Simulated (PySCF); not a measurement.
# CH2N (SMILES [H]/[C]=N\[H]): UCCSDT/STO-3G

What is the vertical ionisation energy of CH2N at UCCSDT/STO-3G? The job is set up through a Python script.

Program for the calculation: PySCF 2.14.0.

9 further runs of the same task are left out: 9 set aside as unsound or not needed.

## (1) The molecule

The species is CH2N (4 atoms), meant as a doublet with charge 0. As SMILES, `[H]/[C]=N\[H]`. The shape is that of a GFN2-xTB optimisation.

Bond lengths: C1–N2 1.210 Å, C1–H3 1.081 Å, N2–H4 1.023 Å. Angles: C1–N2–H4 130.6°, N2–C1–H3 137.7°.

## (2) The energy at UCCSDT/STO-3G

Contents of run.py:

```python
from pyscf import gto, scf, cc

mol = gto.Mole()
mol.atom = '''
C      0.727885    -0.439021     0.974192
N      0.467235     1.147442    -0.650708
H     -0.267226    -2.092172     1.643211
H     -0.927874     1.383752    -1.966676
'''
mol.basis = 'sto-3g'
mol.unit = 'bohr'
mol.verbose = 3
mol.max_memory = 1860
mol.spin = 1
mol.build()

myscf = scf.UHF(mol)
myscf.conv_tol = 1e-10
myscf.kernel()
if not myscf.converged:
    myscf = myscf.newton().run(myscf.mo_coeff, myscf.mo_occ)

mycc = cc.CCSDT(myscf, frozen=2)
mycc.kernel()
e_tot = mycc.e_tot
print('E(%s) = %.9f' % ('CCSDT', e_tot))
```

Command:

```bash
$ OMP_NUM_THREADS=1 python run.py
```

Standard output:

```text
converged SCF energy = -92.174331161719  <S^2> = 0.94622712  2S+1 = 2.1874434
_make_eris_incore_UCCSDT

WARN: A large `blksize_v_aaa` is being used, which may cause large memory consumption
      for storing contraction intermediates. If memory is sufficient, consider using
      `pyscf.cc.uccsdt_highm.UCCSDT` instead.

WARN: A large `blksize_v_aab` is being used, which may cause large memory consumption
      for storing contraction intermediates. If memory is sufficient, consider using
      `pyscf.cc.uccsdt_highm.UCCSDT` instead.

UCCSDT converged
E(UCCSDT) = -92.30913390946891   E_corr = -0.1348027477499134
E_corr(same-spin) = -0.0150426747722686
E_corr(oppo-spin) = -0.119760072977645
E(CCSDT) = -92.309133909
```

Wall time 1.3 s (1 thread of Arm Neoverse V1, shared host); peak memory 0.1 GiB.

## (3) The singlet cation at the same level

Contents of input.xyz:

```xyz
4

C      0.385180    -0.232320     0.515520
N      0.247250     0.607200    -0.344340
H     -0.141410    -1.107130     0.869550
H     -0.491010     0.732250    -1.040720
```

Contents of job.py:

```python
from pyscf import gto, cc

mol = gto.M(
    atom='input.xyz',
    max_memory=1860,
    charge=1,
    verbose=3,
    basis='sto-3g',
)

hf = mol.RHF()
hf.conv_tol = 1e-10
hf.kernel()
if not hf.converged:
    hf = hf.newton().run(hf.mo_coeff, hf.mo_occ)

mycc = cc.CCSDT(hf, frozen=2)
mycc.kernel()
e_tot = mycc.e_tot
print('Final energy', e_tot)
```

Command:

```bash
$ OMP_NUM_THREADS=1 python job.py
```

Standard output:

```text
converged SCF energy = -91.9180855519027
_make_eris_incore_RCCSDT

WARN: A large `blksize` is being used, which may cause large memory consumption
      for storing contraction intermediates. If memory is sufficient, consider using
      `pyscf.cc.rccsdt_highm.RCCSDT` instead.

WARN: A large `blksize_oovv` is being used, which may cause large memory consumption
      for storing contraction intermediates. If memory is sufficient, consider using
      `pyscf.cc.rccsdt_highm.RCCSDT` instead.

WARN: A large `blksize_oooo` is being used, which may cause large memory consumption
      for storing contraction intermediates. If memory is sufficient, consider using
      `pyscf.cc.rccsdt_highm.RCCSDT` instead.

RCCSDT converged
E(RCCSDT) = -92.11305296103926   E_corr = -0.1949674091365116
E_corr(same-spin) = -0.0222918999559339
E_corr(oppo-spin) = -0.172675509180578
Final energy -92.11305296103926
```

Run time: 1.1 s. Hardware: 1 thread of Arm Neoverse V1, shared host; peak memory 0.12 GiB.

## (4) Summary of results

Level: UCCSDT/STO-3G, 2 core orbitals frozen.

| quantity | value |
| --- | --- |
| doublet CH2N: total energy | -92.30913 Eh |
| doublet CH2N: dipole moment (Hartree–Fock density) | 1.82 D |
| doublet CH2N: HOMO energy (Hartree–Fock orbitals) (highest over α and β) | -7.24 eV |
| doublet CH2N: LUMO energy (Hartree–Fock orbitals) (lowest over α and β) | 8.03 eV |
| doublet CH2N: correlation energy (2 core orbitals frozen) | -134.8 mEh |
| doublet CH2N: ⟨S²⟩ of the reference determinant | 0.946 |
| doublet CH2N: T1 diagnostic | 0.054 |
| singlet cation: total energy | -92.11305 Eh |
| singlet cation: HOMO energy (Hartree–Fock orbitals) | -21.92 eV |
| singlet cation: LUMO energy (Hartree–Fock orbitals) | -5.98 eV |
| singlet cation: HOMO–LUMO gap (Hartree–Fock orbitals) | 15.94 eV |
| singlet cation: correlation energy (2 core orbitals frozen) | -195.0 mEh |
| singlet cation: T1 diagnostic | 0.029 |
| vertical ionisation energy (to the singlet cation) | 5.336 eV |

**Reading.** Removing an electron at fixed nuclei costs 5.34 eV (123 kcal/mol). Only the singlet of the ionised species was computed; a triplet could lie lower. In a minimal basis such a difference can be off by several eV, whatever the method. ⟨S²⟩ (doublet CH2N) is 0.95 where a pure doublet has 0.75: the reference is spin-contaminated. The T1 diagnostic (doublet CH2N) of 0.054 is above the customary mark for such species, so a single reference may not serve. The T1 diagnostic (singlet cation) of 0.029 is above the customary mark for such species, so a single reference may not serve.
